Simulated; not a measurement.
Input (revPBE/def2-TZVPD):

Input:
```yaml
crystal:
  periodic: [false, false, false]
  atoms:
    - {symbol: C, position_ang: [-0.01425270, 0.12435824, 1.95470681]}
    - {symbol: C, position_ang: [-0.00757315, -0.19118066, 0.64278123]}
    - {symbol: C, position_ang: [-0.00245344, -0.56690684, -0.56877122]}
    - {symbol: C, position_ang: [0.01816492, 0.29533709, -1.79293461]}
    - {symbol: H, position_ang: [-0.94020781, 0.24704578, 2.51109267]}
    - {symbol: H, position_ang: [0.90535390, 0.22409239, 2.52600983]}
    - {symbol: H, position_ang: [0.03014765, 1.38655717, -1.59635947]}
    - {symbol: H, position_ang: [0.89256220, 0.07548540, -2.42067109]}
    - {symbol: H, position_ang: [-0.85116970, 0.09717232, -2.43476519]}
basis:
  gaussian:
    orbitals: def2-TZVPD
hamiltonian:
  xc: {name: revPBE}
total_charge: -1
output: {forces: true}
```

End of the output:

```
WARN dft: RAYON_NUM_THREADS=4 ignored (pool sized by the plan → 4); use --threads N
Functional definition: revPBE
integrals: 0.07 GiB planned
951 factors; their error is unknown
mean field: 0.76 GiB planned
mean field evaluation 1: about -4219.7767 eV, gradient 5.5e1 eV
mean field evaluation 2: about -4184.8912 eV, gradient 1.0e2 eV
mean field evaluation 4: about -4227.0431 eV, gradient 1.6e1 eV
mean field evaluation 8: about -4227.7068 eV, gradient 2.7e-1 eV
mean field evaluation 16: about -4227.6766 eV, gradient 8.2e-3 eV
mean field -4227.67660349 eV, -155.3642495562 hartree, gradient 2.5e-5 eV, S^2 0.000000; 0 other end points of the search recorded, 0 dependent functions left out
the calculation of the forces begins
reference -4227.67666877 eV, -155.3642519553 hartree; 15, 15 occupied and 178, 178 virtual orbitals, 951 factors
Total energy: -4227.67666877 eV, -155.3642519553 hartree
Atom 0 at    -0.014253     0.124358     1.954707 Å, force    -0.001327     0.055141     0.249011 eV/Å
Atom 1 at    -0.007573    -0.191181     0.642781 Å, force    -0.001476     0.121852     0.370068 eV/Å
Atom 2 at    -0.002453    -0.566907    -0.568771 Å, force     0.001544    -0.341764    -0.716872 eV/Å
Atom 3 at     0.018165     0.295337    -1.792935 Å, force    -0.001883    -0.131138     0.031193 eV/Å
Atom 4 at    -0.940208     0.247046     2.511093 Å, force    -0.280788     0.039239     0.188745 eV/Å
Atom 5 at     0.905354     0.224092     2.526010 Å, force     0.278590     0.032282     0.193266 eV/Å
Atom 6 at     0.030148     1.386557    -1.596359 Å, force     0.003563     0.329728     0.066550 eV/Å
Atom 7 at     0.892562     0.075485    -2.420671 Å, force     0.219786    -0.055393    -0.189211 eV/Å
Atom 8 at    -0.851170     0.097172    -2.434765 Å, force    -0.218008    -0.049948    -0.192750 eV/Å
Dipole moment:     0.006592     0.343733    -0.286613 e Å
```
